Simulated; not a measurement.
**ScPt3: from a trial structure to a relaxed crystal**

The calculation used an electronic-structure code, DFT PBE, scalar-relativistic, plane waves, PAW. Cutoff 420 eV, Γ-centred k mesh, Gaussian smearing, no spin polarisation in the final step.

ScPt3 was placed on the Na3As structure type (P6_3/mmc, No. 194), with Sc in place of As, Pt in place of Na, at a guessed volume.

```xyz
8
Lattice="4.4478 0.0000 0.0000 -2.2239 3.8519 0.0000 0.0000 0.0000 7.7705" Properties=species:S:1:pos:R:3 pbc="T T T"
Sc    0.0000    2.5680    1.9426
Sc    2.2239    1.2840    5.8279
Pt    0.0000    0.0000    1.9426
Pt    0.0000    0.0000    5.8279
Pt    0.0000    2.5680    4.5325
Pt    2.2239    1.2840    0.6473
Pt    0.0000    2.5680    7.1232
Pt    2.2239    1.2840    3.2380
```

Cell and atoms relax at zero pressure; the relaxation can't lower the symmetry of the start. After a coarse first stage the cell is made exact in the group found at 0.06 Å.

Formation energies are uncorrected and refer to the elements' standard structures at the same level.

Question: What does it relax into?

Answer: It keeps P6_3/mmc (No. 194). The result has the Na3As structure. Conventional cell: a = 4.415 Å, c = 8.332 Å. Sc is coordinated by 3 Pt at 2.55 Å, 2 Pt at 2.72 Å and 6 Pt at 2.93 Å; Pt on Wyckoff site b (2 atoms of the primitive cell) has 3 Sc at 2.55 Å and 6 Pt at 2.93 Å; Pt on Wyckoff site f (4 atoms of the primitive cell) is coordinated by 1 Sc at 2.72 Å, 7 Pt at 2.85–2.93 Å and 3 Sc at 2.93 Å.

Space group P6_3/mmc (No. 194). a = 4.415 Å, b = 4.415 Å, c = 8.332 Å, α = 90.00°, β = 90.00°, γ = 120.00°
| atom | site | symmetry | x | y | z |
| --- | --- | --- | --- | --- | --- |
| Sc | 2c | -6m2 | 0.3333 | 0.6667 | 0.2500 |
| Pt | 2b | -6m2 | 0.0000 | 0.0000 | 0.2500 |
| Pt | 4f | 3m. | 0.3333 | 0.6667 | 0.5769 |

Question: What are its volume, energy, density and gap?

Answer: The volume per atom is 17.58 Å³ and the density is 14.88 g/cm³. The energy over the elements is -0.55 eV/atom and the gap on the 12×12×6 mesh is 0 eV (a metal).

The final run used a 12×12×6 mesh on its 8-atom cell and 0.10 eV smearing. For metals, differences of a few meV/atom aren't resolved. Spin–orbit coupling is left out. Symmetry constrained the relaxation, so the result can be a saddle point.

Cost: 3 runs of about 7.8 core-minutes in all, on Arm Neoverse N1 (shared hosts).